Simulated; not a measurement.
Input (PBE0/STO-3G):

Input:
```yaml
crystal:
  periodic: [false, false, false]
  atoms:
    - {symbol: C, position_ang: [-0.71022460, 0.07832482, 0.06152043]}
    - {symbol: C, position_ang: [0.71022460, -0.07832482, -0.06152043]}
    - {symbol: H, position_ang: [-1.28075570, -0.41847643, -0.79118062]}
    - {symbol: H, position_ang: [-1.08454656, 1.05197896, -0.39815009]}
    - {symbol: H, position_ang: [-1.16860170, -0.11789931, 1.02449045]}
    - {symbol: H, position_ang: [1.08454656, -1.05197896, 0.39815009]}
    - {symbol: H, position_ang: [1.28075570, 0.41847643, 0.79118062]}
    - {symbol: H, position_ang: [1.16860170, 0.11789931, -1.02449045]}
basis:
  gaussian:
    orbitals: STO-3G
hamiltonian:
  xc: {name: PBE0}
total_charge: 1
magnetization: {spin_polarized: true, initial_magnetization: 1}
```

Output:

```
WARN dft: RAYON_NUM_THREADS=1 ignored (pool sized by the plan → 1); use --threads N
Functional definition: PBE0
integrals: 0.01 GiB planned
218 factors; integrals over basis functions are off by at most 3.0e-5 eV
mean field: 0.07 GiB planned
mean field evaluation 1: about -2132.1796 eV, gradient 1.0e1 eV
mean field evaluation 2: about -2132.5074 eV, gradient 7.1e0 eV
mean field evaluation 4: about -2132.8140 eV, gradient 3.0e-1 eV
mean field evaluation 8: about -2132.7683 eV, gradient 2.0e-3 eV
mean field -2132.76832493 eV, -78.3777902990 hartree, gradient 2.2e-5 eV, S^2 0.752118; 0 other end points of the search recorded, 0 dependent functions left out
reference -2132.76834201 eV, -78.3777909267 hartree; 9, 8 occupied and 7, 8 virtual orbitals, 218 factors
Total energy: -2132.76834201 eV, -78.3777909267 hartree
```
